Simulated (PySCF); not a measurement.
Electrostatic solvation of a mixed set.

Computed with PySCF at wB97X-D/pcSseg-2, non-relativistic, each on one gas-phase PBE0-D3(BJ)/def2-TZVP geometry that isn't relaxed in the solvent. The solvent is an IEF-PCM continuum (Bondi radii, 1.10 Å for H, scaled by 1.2). The model holds no explicit solvent molecules, cavitation or dispersion. Spin–orbit coupling is left out although an atom past zinc is present.

Question: Order them by E(solvent) − E(gas) in chloroform (ε = 4.711), most negative first (kcal/mol).
A. bromotrifluorosilane (`F[Si](F)(F)Br`)
B. `[CH3:1][O:2][C:3]([F:4])([F:5])[C@H:6]([F:7])[Cl:8]` with C1–O2–C3–F4 -57°, O2–C3–C6–F7 -176°
C. `C=S`

Answer: B (-3.3), C (-1.9), A (-1.0).

```csv
SMILES,charge,ΔE (kcal/mol),polarisation term (kcal/mol),HOMO shift (eV),dipole gas (D),dipole solvent (D),atoms
COC(F)(F)[C@H](F)Cl,0,-3.3,-3.6,-0.02,2.77,3.18,12
C=S,0,-1.9,-2.3,-0.02,1.85,2.42,4
F[Si](F)(F)Br,0,-1.0,-1.1,+0.17,0.83,0.95,5
```

The polarisation term is half the interaction of the solute with the induced surface charges.

wB97X-D is run here without its empirical dispersion term; that term would change no orbital, density or response property at a fixed geometry.

Timing: 6 timed runs behind this (wB97X-D/pcSseg-2 NMR shielding; inputs of 4 to 12 atoms) took 4.3 s to 1.8 min of wall time each (median 17 s), on one thread of various Arm Neoverse and Intel Xeon processors. The hosts were shared with other jobs, which can slow a run.
